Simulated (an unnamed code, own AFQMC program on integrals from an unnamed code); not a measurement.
TaCH$_{3}$SF$_{2}$, singlet, reference energies and how methods fare

```xyz
8

C    -0.9198   -0.0875    0.5969
Ta    0.8409   -0.0405   -0.5918
F     1.9882   -1.3398    0.1187
F     0.2779   -0.2172   -2.3697
S     1.6239    1.9354   -0.2384
H    -1.3996   -1.0775    0.4830
H    -0.6869    0.0766    1.6621
H    -1.6326    0.6933    0.2835
```

Geometry: a PBE0/def2-SVP stationary point, not shown to be a minimum. Basis def2-SVP with its core potentials. Noble-gas cores (and the filled d shells of Ga–Kr and In–Xe) are frozen. The unnamed code and our own AFQMC program on the same integrals; the CISD trial comes from CCSD amplitudes, and released means the phaseless constraint is let go. Uncertainties: one standard error, sampling alone. No spin–orbit coupling. The metal's outer-core s and p shells are frozen, which shifts wave-function levels against functionals.

Best estimates are CCSD(T) at the basis-set limit (def2-TZVPP/QZVPP) plus the step from CCSD(T) to the highest rung at hand in def2-SVP, named in the table (released AFQMC can keep some 10 meV of bias). Fragments are relaxed and keep their bonds. No zero-point, core-correlation or spin–orbit terms. Other levels are in def2-SVP, the functionals in def2-TZVP; a dash marks a level that is missing or breaks spin symmetry for a member.

Cautions: no spin-orbit coupling; outer-core shells of the metal frozen; TaCH₃SF₂ (singlet): the released value is read at 1.20 1/Eh with a noise of 19 meV, more than in the cases checked (meV from the phaseless value at times in 1/Eh: -2 ± 14 at 0.24, 6 ± 14 at 0.48, 10 ± 16 at 0.80, 20 ± 19 at 1.20), released reference can be 30 meV off for metals; TaCH₃SF (doublet): the released value is read at 1.20 1/Eh with a noise of 20 meV, more than in the cases checked (meV from the phaseless value at times in 1/Eh: 4 ± 13 at 0.24, 8 ± 12 at 0.48, 5 ± 23 at 0.80, -24 ± 20 at 1.20), released reference can be 30 meV off for metals; Ta (quartet): its ph-AFQMC/CISD value lies 23.6 ± 1.3 meV above full CI.

```csv
process,B2PLYP (eV)
Ta2–F3 → TaCH3SF (doublet) + F (doublet),6.69
to free atoms,35.02
```

From these values, estimate the best estimates.


```tsv
process	best estimate (eV)	highest rung
Ta2–F3 → TaCH3SF (doublet) + F (doublet)	6.72 ± 0.03	released AFQMC
to free atoms	35.47 ± 0.02	released AFQMC
```

Errors against the best estimates in eV, in the same order:

```
        level      error, 1      error, 2
          MP2          0.18         -1.00
      CCSD(T)         -0.28         -2.01
ph-AFQMC/CISD  -0.26 ± 0.02  -1.94 ± 0.01
  CCSD(T)/CBS          0.03         -0.02
          PBE          0.18          0.99
       r2SCAN          0.01          0.39
         PBE0         -0.18         -0.31
        B3LYP         -0.12         -0.57
      wB97M-V         -0.03         -0.34
       B2PLYP         -0.03         -0.45
```

Cost at the first geometry (cards were shared with other jobs): PBE0/def2-SVP, 6.5 s on 1 thread of AMD EPYC 7R13 Processor (Zen 3) (shared host); RCCSD(T)/def2-SVP, 4.6 s on 1 × NVIDIA H100 80GB HBM3 with 1 thread of AMD EPYC 7R13 Processor (Zen 3), with other jobs on the host; CCSD(T)/def2-QZVPP, 17 s on 1 × NVIDIA H100 80GB HBM3 with 1 thread of AMD EPYC 7R13 Processor (Zen 3), on a shared host.

Best estimates are given only where the step beyond CCSD(T) is under 0.3 eV and no member's determinant is very poor (T1 over 0.05, or 0.07 for open shells, ⟨S²⟩ too high by 0.3, two states mixed), so the hardest cases are missing from such tables.

The functionals ran in a triple-zeta set and keep a basis error of their own, a few kJ/mol for each bond in atomization energies and more for double hybrids, so close places among them and the extrapolated levels can swap.

Each member of a difference takes its own highest rung, so a best estimate needn't equal the limit plus the step of one row. Released energies are given only where the last usable release times agree within the noise; a slower fall can still hide under it. The exponents were fitted on light atoms, and def2 sets of heavy atoms don't grow evenly, so the limit is rough here.
